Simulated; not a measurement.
The lattice constants in a series of structures.

Cell A: ScAlN2 (P3m1), 4 atoms in the cell; this is a structure built by hand that this text hasn't matched to a measured one, k-point mesh 12×12×8 on the run's own vectors.
```
CELL_PARAMETERS angstrom
      3.33999     0.00000     0.00000
     -1.66999     2.89251     0.00000
      0.00000     0.00000     5.19527
ATOMIC_POSITIONS crystal
  Al 0.00000 0.00000 0.99878
  N  0.33333 0.66667 0.09514
  Sc 0.33333 0.66667 0.51153
  N  0.00000 0.00000 0.63455
```

Cell B: ScAlN2 (P3m1), 8 atoms in the cell; this is a structure built by hand that this text hasn't matched to a measured one, k-point mesh 12×12×4 on the run's own vectors.
```
CELL_PARAMETERS angstrom
      3.32250     0.00000     0.00000
     -1.66125     2.87737     0.00000
      0.00000     0.00000    10.49299
ATOMIC_POSITIONS crystal
  Al 0.00000 0.00000 0.00934
  N  0.33333 0.66667 0.05624
  Al 0.33333 0.66667 0.23809
  N  0.00000 0.00000 0.28781
  Sc 0.00000 0.00000 0.49343
  N  0.33333 0.66667 0.56132
  Sc 0.33333 0.66667 0.76497
  N  0.00000 0.00000 0.82880
```

Plane-wave PAW calculations with the program, its default PAW set. Each column's cells are at rest at that level. No structure search was made; lower ones may exist. The meshes named are those of the closing points. Distinct lengths of the conventional cell; for sheets those of the run's cell.

Values (Å):

| cell | PBE |
|---|---|
| A | 3.340, 5.195 |
| B | 3.323, 10.493 |

With PBE the first length of A exceeds that of B by 0.017 Å.
